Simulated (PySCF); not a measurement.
# 2-fluoropropene: NMR shifts, electronic excitations and K edges in gas and solvents

Aim: compute the NMR shifts, electronic excitations and K edges of 2-fluoropropene (`C=C(C)F`), and see what a dielectric continuum does where one was used.

Computed with PySCF 2.14.0, with density-fitted response routines of our own, on a single molecule, in the gas phase or a continuum. Atoms count from 0, in the outputs and in this text.

**1. The starting structure**

9 atoms, charge 0, multiplicity 1; geometry from: GFN2-xTB. The atoms were then displaced at random by about 0.01 Å, so the start is not that level's minimum.

Bonds of the start (Å): C0–C1 1.35, C1–C2 1.50, C1–F3 1.37, C0–H4 1.05, C0–H5 1.07, C2–H6 1.07, C2–H7 1.08, C2–H8 1.06.

**2. Relaxing the molecule at PBE0-D3(BJ)/def2-SVP**

The job: settings as JSON, then the geometry in Å.

```
{"job": {"xc": "PBE0", "basis": "def2-SVP", "d3": "d3bj", "grid": 1, "shake": 0.01, "kind": "geom"}, "charge": 0, "multiplicity": 1}
C      1.261580    -0.134580     0.656050
C      0.275720     0.372960    -0.112120
C     -1.085260    -0.197680    -0.390040
F      0.517020     1.553440    -0.763050
H      1.105850    -1.042080     1.166220
H      2.174140     0.409920     0.764430
H     -1.825840     0.508480    -0.072430
H     -1.179520    -1.124710     0.148320
H     -1.185890    -0.362900    -1.431110
```

Started as:

```
$ OMP_NUM_THREADS=1 python probes_run.py task.json out
```

The driver reads the jobs from task.json and runs them one after another.

Standard output:

```text
step   0  E = -216.74381279  max force = 0.034903
step   1  E = -216.74374085  max force = 0.018681
step   2  E = -216.74758389  max force = 0.010401
step   3  E = -216.74865900  max force = 0.005836
step   4  E = -216.74888807  max force = 0.002403
step   5  E = -216.74896223  max force = 0.000417
step   6  E = -216.74896970  max force = 0.000244
optimisation converged
```

Wall time 6.3 s (1 thread of AMD EPYC 9R45, shared host); peak memory 0.35 GiB.

Step by step: (the energy doesn't fall at every step)

```csv
step,energy from step 0 (eV),largest force component (eV/Å)
0,0.0000,1.7948
1,0.0020,0.9606
2,-0.1026,0.5348
3,-0.1319,0.3001
4,-0.1381,0.1236
5,-0.1401,0.0214
6,-0.1403,0.0125
```

Close pairs (by a distance rule), those that changed most:

```csv
bond,before (Å),after (Å),change (Å)
C2–H8,1.059,1.102,+0.043
C0–H4,1.053,1.090,+0.037
C2–H6,1.071,1.102,+0.030
C1–F3,1.369,1.341,-0.029
C0–H5,1.068,1.091,+0.023
C2–H7,1.076,1.097,+0.021
C0–C1,1.349,1.330,-0.019
C1–C2,1.502,1.486,-0.016
```

The end geometry stands in the next job.

```csv
at the end point,value
"rotational constants (GHz, main isotopes)","10.208, 9.102, 4.961"
dipole moment (D),1.49
```

**3. NMR shieldings: PBE0/pcSseg-1 in chloroform**

The job: settings as JSON, then the geometry in Å.

```
{"job": {"kind": "nmr", "xc": "PBE0", "basis": "pcSseg-1", "solvent": "chloroform", "pop": true}, "charge": 0, "multiplicity": 1}
C      1.278523     0.395298     0.476381
C      0.140960     0.417447    -0.213154
C     -0.966377    -0.572549    -0.191231
F     -0.108848     1.434200    -1.050517
H      1.489774    -0.427381     1.159086
H      2.010242     1.197089     0.366897
H     -1.897393    -0.096347     0.156183
H     -0.731191    -1.416830     0.468524
H     -1.156520    -0.952791    -1.207440
```

Method: GIAO PBE0/pcSseg-1 NMR shielding, non-relativistic, IEF-PCM chloroform.

Standard output:

```text
coarse grid: 7448 points
cycle   1  E = -216.8117615400  dE =  3.424e-01  |g| = 4.845e-01  |ddm| = 2.489e+00
cycle   2  E = -216.7881820002  dE =  2.358e-02  |g| = 6.140e-01  |ddm| = 6.494e-01
cycle   3  E = -216.8561091910  dE = -6.793e-02  |g| = 7.069e-02  |ddm| = 3.722e-01
cycle   4  E = -216.8572632228  dE = -1.154e-03  |g| = 2.218e-02  |ddm| = 6.590e-02
cycle   5  E = -216.8573755026  dE = -1.123e-04  |g| = 6.157e-03  |ddm| = 1.711e-02
cycle   6  E = -216.8573818384  dE = -6.336e-06  |g| = 2.414e-03  |ddm| = 5.679e-03
final grid: 72088 points
cycle   7  E = -216.8876608442  dE = -2.018e-05  |g| = 5.127e-03  |ddm| = 1.484e-02
cycle   8  E = -216.8876571062  dE =  3.738e-06  |g| = 6.516e-03  |ddm| = 8.358e-03
cycle   9  E = -216.8876675301  dE = -1.042e-05  |g| = 9.437e-04  |ddm| = 4.679e-03
cycle  10  E = -216.8876677309  dE = -2.008e-07  |g| = 1.263e-04  |ddm| = 6.614e-04
cycle  11  E = -216.8876677340  dE = -3.117e-09  |g| = 7.468e-05  |ddm| = 1.419e-04
cycle  12  E = -216.8876677349  dE = -8.783e-10  |g| = 9.786e-06  |ddm| = 5.107e-05
converged SCF energy = -216.8876677349

GIAO shielding tensors (ppm)
atom      isotropic    diamagn.    paramagn.     s11        s22        s33       span
  0 C       89.788     257.533    -167.745     -9.591    124.349    154.607    164.198
  1 C       10.375     251.859    -241.484   -102.753     62.336     71.543    174.296
  2 C      164.613     249.764     -85.151    149.468    156.361    188.010     38.542
  3 F      262.732     476.272    -213.540    157.387    271.127    359.683    202.296
  4 H       26.699      30.999      -4.300     24.819     25.259     30.018      5.199
  5 H       26.529      29.458      -2.929     23.581     24.972     31.035      7.454
  6 H       29.173      28.488       0.684     25.741     26.997     34.780      9.039
  7 H       29.386      29.920      -0.534     25.606     28.340     34.212      8.606
  8 H       29.238      28.485       0.752     25.777     27.131     34.806      9.030
```

Run time: 2.6 s. Hardware: 1 thread of AMD EPYC 9R45, shared host; peak memory 0.47 GiB.

Shifts follow as δ = σ(reference) − σ, with reference shieldings (ppm) from runs at the same level and on the same kind of geometry: 1H TMS 31.25, 13C TMS 185.2, 19F CFCl3 179.6. The references are single molecules in the same continuum, so shifts against H2O, NH3, PH3, H3PO4 or CFCl3 are not on the usual liquid scales and can be off by tens of ppm. Atoms listed in one row are averaged.

```csv
atoms,environment,σ (ppm),δ (ppm)
C1,fully substituted alkene carbon,10.4,174.8
C0,terminal =CH2 carbon,89.8,95.4
C2,allylic methyl carbon,164.6,20.6
H5,hydrogen on a terminal =CH2 carbon,26.53,4.72
H4,hydrogen on a terminal =CH2 carbon,26.70,4.55
"H6, H7, H8",hydrogen on an allylic methyl carbon,29.27,1.98
F3,vinylic fluorine,262.7,-83.1
```

The run also stored atomic charges by several schemes (e):

```csv
atoms,Mulliken,IAO,Hirshfeld,ESP fit
C0,-0.26,-0.40,-0.15,-0.80
C1,0.10,0.31,0.09,0.53
C2,-0.27,-0.44,-0.12,-0.58
F3,-0.29,-0.29,-0.10,-0.23
```

Mayer bond orders: C0–C1 1.92, C1–C2 1.06, C1–F3 0.93.

**4. NMR shieldings: PBE0/pcSseg-1 in dimethylsulfoxide**

Settings changed since step 3:

```diff
@@ -1,2 +1,2 @@
-{"job": {"kind": "nmr", "xc": "PBE0", "basis": "pcSseg-1", "solvent": "chloroform", "pop": true}, "charge": 0, "multiplicity": 1}
+{"job": {"kind": "nmr", "xc": "PBE0", "basis": "pcSseg-1", "solvent": "dimethylsulfoxide", "pop": false}, "charge": 0, "multiplicity": 1}
 C      1.278523     0.395298     0.476381
```

Method: GIAO PBE0/pcSseg-1 NMR shielding, non-relativistic, IEF-PCM dimethylsulfoxide.

Standard output:

```text
coarse grid: 7448 points
cycle   1  E = -216.8133120928  dE =  3.409e-01  |g| = 4.829e-01  |ddm| = 2.489e+00
cycle   2  E = -216.7907644828  dE =  2.255e-02  |g| = 6.077e-01  |ddm| = 6.374e-01
cycle   3  E = -216.8572630757  dE = -6.650e-02  |g| = 6.811e-02  |ddm| = 3.640e-01
cycle   4  E = -216.8583268336  dE = -1.064e-03  |g| = 2.109e-02  |ddm| = 6.177e-02
cycle   5  E = -216.8584298379  dE = -1.030e-04  |g| = 5.417e-03  |ddm| = 1.597e-02
cycle   6  E = -216.8584346526  dE = -4.815e-06  |g| = 2.317e-03  |ddm| = 5.032e-03
final grid: 72088 points
cycle   7  E = -216.8887094765  dE = -2.032e-05  |g| = 5.131e-03  |ddm| = 1.480e-02
cycle   8  E = -216.8887063316  dE =  3.145e-06  |g| = 6.353e-03  |ddm| = 8.114e-03
cycle   9  E = -216.8887161753  dE = -9.844e-06  |g| = 9.077e-04  |ddm| = 4.443e-03
cycle  10  E = -216.8887163552  dE = -1.799e-07  |g| = 1.194e-04  |ddm| = 6.209e-04
cycle  11  E = -216.8887163581  dE = -2.846e-09  |g| = 6.732e-05  |ddm| = 1.294e-04
cycle  12  E = -216.8887163588  dE = -7.414e-10  |g| = 9.806e-06  |ddm| = 4.676e-05
converged SCF energy = -216.8887163588

GIAO shielding tensors (ppm)
atom      isotropic    diamagn.    paramagn.     s11        s22        s33       span
  0 C       90.055     257.569    -167.514     -9.235    124.378    155.022    164.257
  1 C        9.867     252.075    -242.208   -103.737     62.450     70.887    174.624
  2 C      164.783     249.808     -85.025    149.659    156.371    188.320     38.661
  3 F      264.227     476.506    -212.279    159.533    273.065    360.084    200.552
  4 H       26.609      30.897      -4.288     24.781     25.132     29.913      5.132
  5 H       26.514      29.448      -2.934     23.540     24.968     31.034      7.495
  6 H       29.145      28.444       0.701     25.697     26.957     34.782      9.084
  7 H       29.297      29.822      -0.524     25.487     28.226     34.179      8.693
  8 H       29.213      28.444       0.770     25.735     27.095     34.810      9.076
```

Run time: 2 s. Hardware: 1 thread of AMD EPYC 9R45, shared host; peak memory 0.47 GiB.

In short: δ C1 175.6, C0 95.4, C2 20.7, F3 -83.7, H5 4.72, H4 4.63 ppm.

**5. Ultraviolet spectrum: CAM-B3LYP/def2-SVPD**

Settings changed since step 4:

```diff
@@ -1,2 +1,2 @@
-{"job": {"kind": "nmr", "xc": "PBE0", "basis": "pcSseg-1", "solvent": "dimethylsulfoxide", "pop": false}, "charge": 0, "multiplicity": 1}
+{"job": {"kind": "uv", "xc": "CAM-B3LYP", "basis": "def2-SVPD", "dynamic": true, "nstates": 6, "ntriplets": 0}, "charge": 0, "multiplicity": 1}
 C      1.278523     0.395298     0.476381
```

Method: TDDFT CAM-B3LYP/def2-SVPD, vertical, gas phase, core orbitals frozen in the response.

Standard output:

```text
coarse grid: 7448 points
cycle   1  E = -216.8255998600  dE =  3.821e-01  |g| = 4.655e-01  |ddm| = 4.014e+00
cycle   2  E = -216.8204430139  dE =  5.157e-03  |g| = 5.341e-01  |ddm| = 8.847e-01
cycle   3  E = -216.8695066252  dE = -4.906e-02  |g| = 4.549e-02  |ddm| = 4.811e-01
cycle   4  E = -216.8699093465  dE = -4.027e-04  |g| = 1.773e-02  |ddm| = 7.629e-02
cycle   5  E = -216.8699843587  dE = -7.501e-05  |g| = 4.855e-03  |ddm| = 3.116e-02
cycle   6  E = -216.8699890944  dE = -4.736e-06  |g| = 1.859e-03  |ddm| = 7.933e-03
final grid: 72088 points
cycle   7  E = -216.9062840557  dE = -1.669e-05  |g| = 4.538e-03  |ddm| = 4.530e-02
cycle   8  E = -216.9062819072  dE =  2.149e-06  |g| = 5.813e-03  |ddm| = 8.959e-03
cycle   9  E = -216.9062879077  dE = -6.000e-06  |g| = 2.784e-04  |ddm| = 4.349e-03
cycle  10  E = -216.9062879236  dE = -1.590e-08  |g| = 9.300e-05  |ddm| = 4.568e-04
cycle  11  E = -216.9062879259  dE = -2.348e-09  |g| = 1.159e-05  |ddm| = 1.975e-04
cycle  12  E = -216.9062879260  dE = -4.650e-11  |g| = 4.310e-06  |ddm| = 3.361e-05
converged SCF energy = -216.9062879260

Static polarisability (au): isotropic 39.740, principal 30.853 37.390 50.978

Singlet excitations
state   eV       nm        f      main configurations
  1   6.9561    178.2   0.01649   H->L 0.92
  2   7.4203    167.1   0.41727   H->L+1 0.97
  3   8.0799    153.4   0.01964   H->L+2 0.84, H->L+3 0.09
  4   8.3458    148.6   0.00361   H->L+4 0.67, H->L+3 0.10
  5   8.5474    145.1   0.01125   H->L+3 0.72, H->L+4 0.19
  6   9.0200    137.5   0.00005   H-1->L+1 0.95
```

Wall time 3.8 s (1 thread of AMD EPYC 9R45, shared host); peak memory 0.57 GiB.

The orbitals next to the gap, with their largest atomic shares:

```csv
orbital,eV,atoms
HOMO−3,-13.05,"C2 38 %, F3 22 %, H6 16 %"
HOMO−2,-12.52,"C0 24 %, C2 23 %, F3 14 %"
HOMO−1,-12.01,"F3 38 %, C2 20 %, C1 19 %"
HOMO,-8.73,"C0 40 %, C1 31 %, F3 12 %"
LUMO,1.35,"C2 28 %, C0 18 %, C1 13 %"
LUMO+1,1.48,"C1 32 %, C0 29 %, H5 8 %"
LUMO+2,2.29,"C0 27 %, H5 16 %, H4 15 %"
```

With each of the 6 states as a Gaussian band of 0.4 eV half-width at 1/e, the curve within the window shown has maxima at 167 nm (ε 17,000) L/(mol cm). Beyond the last state computed it falls off for lack of states. The curve at chosen wavelengths:

(nm, ε (L/mol/cm)): (133, 13), (135, 41), (138, 158), (140, 303), (143, 585), (145, 776), (148, 1041), (150, 1257), (153, 1952), (155, 3007), (158, 6076), (160, 9087), (163, 13900), (165, 16220), (168, 16969), (170, 15587), (173, 11771), (175, 8923), (178, 5272), (180, 3501), (183, 1784), (185, 1109), (188, 530), (190, 320), (193, 147), (195, 85)

Further results of this job:

```csv
property,computed
dipole moment (D),1.62
polarisability (Å³),5.89
HOMO–LUMO gap (eV),10.08
−ε(HOMO) (eV),8.73
C6 with itself (au),674
```

(Part 1 of 2 ends here.)
